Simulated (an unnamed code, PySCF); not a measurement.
Wanted: the gas-phase enthalpy of formation of Cc1cccc(C)n1 at 298 K. Reaction (SMILES): Cc1cccc(C)n1 [2,6-dimethylpyridine] + 7 C (CH4) + N (NH3) → 2 C=C (C2H4) + C=N (CH3N) + 4 CC (C2H6) + CN (CH5N); bond separation energy.

Geometries: B3LYP-D3(BJ)/def2-TZVP minima from the unnamed code. Cores are frozen in the correlated levels unless marked. UHF or UKS for open shells. No spin-orbit coupling. No relativistic terms. Basis-set limits of correlation are two-point, X^-3; Hartree-Fock from the larger set. The bracket is a focal-point correction in the basis named. Unstable Hartree-Fock reference: Cc1cccc(C)n1. Thermal terms are rigid-rotor harmonic-oscillator values from B3LYP-D3(BJ) frequencies (unnamed code or PySCF) at 298.15 K and 1 atm. 1 Eh = 627.5095 kcal/mol. PBE is always shown; the other two functionals were drawn at random. The atomisation route leaves out scalar relativity and anharmonic zero-point terms, the atoms' spin-orbit terms, and in the frozen-core level the core correlation. Atomic data: G2/97 table in ASE.

Tabulated enthalpies of formation of the partners: C (CH4) -17.8 kcal/mol, ATcT 1.112; C=C (C2H4) 12.6 kcal/mol, ATcT 1.112; C=N (CH3N) 21.2 kcal/mol, ATcT 1.112; CC (C2H6) -20.0 kcal/mol, ATcT 1.112; CN (CH5N) -5.0 kcal/mol, ATcT 1.112; N (NH3) -10.9 kcal/mol, ATcT 1.112. G2/97 and CRC values are older and not checked against later work.

```csv
level,computed ΔH of the reaction (kcal/mol),ΔHf by atomisation and measured atoms (kcal/mol)
PBE/def2-TZVPD (unnamed code),84.9,-39.5
B3LYP-D3(BJ)/def2-TZVPD (unnamed code + dftd3),84.3,7.4
wB97X-V/def2-TZVPD (unnamed code),81.2,12.6
"RI-MP2/CBS(cc-pVTZ,cc-pVQZ)+[CCSD(T)-MP2]/cc-pVTZ (unnamed code)",81.4,18.9
```

Q: Derive ΔHf from the reaction at each level, and compare how far the levels part by the two routes.

A: 
The partners sum to 96.9 kcal/mol (products minus other reactants), so ΔHf = (96.9 - ΔH):
- PBE/def2-TZVPD: 12.0; errors -1.9 by the reaction, -53.4 by atomisation
- B3LYP-D3(BJ)/def2-TZVPD: 12.6; errors -1.3 by the reaction, -6.5 by atomisation
- wB97X-V/def2-TZVPD: 15.7; errors +1.8 by the reaction, -1.3 by atomisation
- RI-MP2/CBS(cc-pVTZ,cc-pVQZ)+[CCSD(T)-MP2]/cc-pVTZ: 15.5; errors +1.6 by the reaction, +5.0 by atomisation
All levels span 3.7 kcal/mol by the reaction and 58.4 by atomisation; without PBE they span 3.1 and 11.5. The errors are against the measured 13.9 kcal/mol (CRC Handbook).
